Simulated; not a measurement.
Input for the program: R-wB97M-V/def2-TZVPPD on CH4O (SMILES CO). Files ending in .json are basis or fitting sets from the Basis Set Exchange.

Input:
```yaml
crystal:
  periodic: [false, false, false]
  atoms:
    - {symbol: C, position_ang: [0.28257362, -0.12593661, 3.40201941]}
    - {symbol: O, position_ang: [0.51564463, 0.12182379, 1.99656443]}
    - {symbol: H, position_ang: [1.22910404, -0.08487593, 3.93798257]}
    - {symbol: H, position_ang: [-0.13458604, -1.12712432, 3.46334478]}
    - {symbol: H, position_ang: [-0.42809254, 0.59666154, 3.80150187]}
    - {symbol: H, position_ang: [0.95718719, 0.96878059, 1.86042356]}
basis:
  gaussian:
    orbitals: def2-TZVPPD.json
hamiltonian:
  xc: {name: wB97M-V}
scf: {lower_state_search: off}
```

The log:

```
WARN dft: RAYON_NUM_THREADS=1 ignored (pool sized by the plan → 1); use --threads N
Functional definition: wB97M-V
these checks for a lower state are left out or cut short: stability, starts, cluster_reference, orbital_swaps, neighbouring_geometries, increment
integrals: 0.04 GiB planned
594 factors; their error is unknown
integrals: 0.08 GiB planned
203 factors; integrals over basis functions are off by at most 2.3e-5 eV
mean field: 0.57 GiB planned
mean field evaluation 1: about -3145.9138 eV, gradient 4.1e1 eV
mean field evaluation 2: about -3146.0023 eV, gradient 4.3e1 eV
mean field evaluation 4: about -3148.8728 eV, gradient 1.3e0 eV
mean field evaluation 8: about -3148.8676 eV, gradient 4.7e-1 eV
mean field evaluation 16: about -3148.8679 eV, gradient 7.7e-6 eV
mean field -3148.86788073 eV, -115.7187602375 hartree, gradient 7.7e-6 eV, S^2 0.000000; 0 other end points of the search recorded, 0 dependent functions left out
reference -3148.86792876 eV, -115.7187620024 hartree; 9, 9 occupied and 136, 136 virtual orbitals, 594 factors
Total energy: -3148.86792876 eV, -115.7187620024 hartree
Checks for a lower state left out: stability, starts, cluster_reference, orbital_swaps, neighbouring_geometries, increment
```

The calculation finished and met its thresholds.

Cost: roughly 3 core-seconds.
